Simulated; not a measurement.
Job for the program: R-wB97M-V/def2-TZVPPD on CH6Si (SMILES C[SiH3]) with ghost functions. Files ending in .json are basis or fitting sets from the Basis Set Exchange.

Input:
```yaml
crystal:
  periodic: [false, false, false]
  atoms:
    - {symbol: C, position_ang: [-0.48925057, 0.85909422, 4.15423255]}
    - {symbol: Si, position_ang: [-0.12538649, -0.97718365, 4.02994808]}
    - {symbol: H, position_ang: [0.02634910, 1.29753349, 5.01060011]}
    - {symbol: H, position_ang: [-1.55936997, 1.03445658, 4.27894447]}
    - {symbol: H, position_ang: [-0.16382341, 1.38592261, 3.25640474]}
    - {symbol: H, position_ang: [1.32715506, -1.21393064, 3.84926965]}
    - {symbol: H, position_ang: [-0.84298239, -1.57973679, 2.88106844]}
    - {symbol: H, position_ang: [-0.56035250, -1.67408621, 5.26549461]}
basis:
  gaussian:
    orbitals: def2-TZVPPD.json
    ghost_atoms:
      - {symbol: C, position_ang: [0.87883875, 0.08670683, 0.45526027]}
      - {symbol: C, position_ang: [-0.51024346, 0.68180204, 0.24485405]}
      - {symbol: H, position_ang: [1.55682397, 0.36663610, -0.35335539]}
      - {symbol: H, position_ang: [0.84171862, -1.00329362, 0.49444022]}
      - {symbol: H, position_ang: [1.32616653, 0.43233309, 1.38938324]}
      - {symbol: H, position_ang: [-0.47748493, 1.77313645, 0.22720046]}
      - {symbol: H, position_ang: [-1.19534105, 0.38359377, 1.04033541]}
      - {symbol: H, position_ang: [-0.94294756, 0.35026877, -0.70095558]}
hamiltonian:
  xc: {name: wB97M-V}
scf: {lower_state_search: off}
```

The log:

```
Functional definition: wB97M-V
[...]
these checks for a lower state are left out or cut short: stability, starts, cluster_reference, orbital_swaps, neighbouring_geometries, increment
integrals: 0.48 GiB planned
1462 factors; their error is unknown
integrals: 0.51 GiB planned
521 factors; integrals over basis functions are off by at most 2.0e-5 eV
mean field: 1.81 GiB planned
mean field evaluation 1: about -9008.8591 eV, gradient 3.5e1 eV
mean field evaluation 2: about -9009.9348 eV, gradient 2.6e1 eV
mean field evaluation 4: about -9011.5247 eV, gradient 2.5e-1 eV
mean field evaluation 8: about -9011.5272 eV, gradient 4.3e-2 eV
mean field evaluation 16: about -9011.5272 eV, gradient 2.0e-6 eV
mean field -9011.52715995 eV, -331.1675148956 hartree, gradient 2.0e-6 eV, S^2 0.000000; 0 other end points of the search recorded, 0 dependent functions left out
reference -9011.52721961 eV, -331.1675170883 hartree; 13, 13 occupied and 350, 350 virtual orbitals, 1462 factors
Total energy: -9011.52721961 eV, -331.1675170883 hartree
Checks for a lower state left out: stability, starts, cluster_reference, orbital_swaps, neighbouring_geometries, increment
```

The calculation finished and met its thresholds.

Cost: very roughly 13 core-seconds.
